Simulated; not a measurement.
## How the surface energy of the (110) face (lowest termination tried) of rock-salt MgSe moves with the method

No measured value is used here.

```csv
level (code),value (J/m²)
PBE,…
PBEsol,0.81
r²SCAN,0.82
```

### Question
What belongs in the gaps?

### Answer

- PBE, value (J/m²): 0.69

Computed faces are unreconstructed. Each level is taken at its own relaxed cell. The program's density-functional and Hartree–Fock values are scalar-relativistic unless marked +SOC, with PAW data made under PBE.
